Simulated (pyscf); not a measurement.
orthosilicic acid (HO–Si(OH)(OH)–OH) + difluorocarbene (F–C:–F) [singlet] → HO–Si(OH)(OH)–O–CH(F)–F (insertion; singlet surface; H–O broken, C–O, C–H formed). Structures and frequencies: ωB97X-D3(BJ)/def2-SVP in PySCF. Energies in kcal/mol from the separated reactants.

```
level                   barrier  reaction energy
----------------------  -------  ---------------
ωB97X-D3(BJ)/def2-TZVP      [?]              [?]
PBE/def2-TZVP              11.8            -59.4
r²SCAN/def2-TZVP           12.9            -63.5
PBE0-D3(BJ)/def2-TZVP       [?]            -64.4
M06-2X/def2-TZVP           23.4            -62.9
ωB97M-D3(BJ)/def2-TZVP     23.8            -57.7
```

Q: Complete the blanks.

A: 
- ωB97X-D3(BJ)/def2-TZVP, barrier: 23.0
- ωB97X-D3(BJ)/def2-TZVP, reaction energy: -61.1
- PBE0-D3(BJ)/def2-TZVP, barrier: 16.8

The functionals in the table span 12.0 kcal/mol in this barrier, from PBE to ωB97M-D3(BJ). On the reactant side the descent ends in a complex (not fully relaxed), 4.2 kcal/mol under the separated species and 27.2 kcal/mol under the saddle at ωB97X-D3(BJ)/def2-TZVP. This is the saddle that the search found; another between the same sides may lie lower.
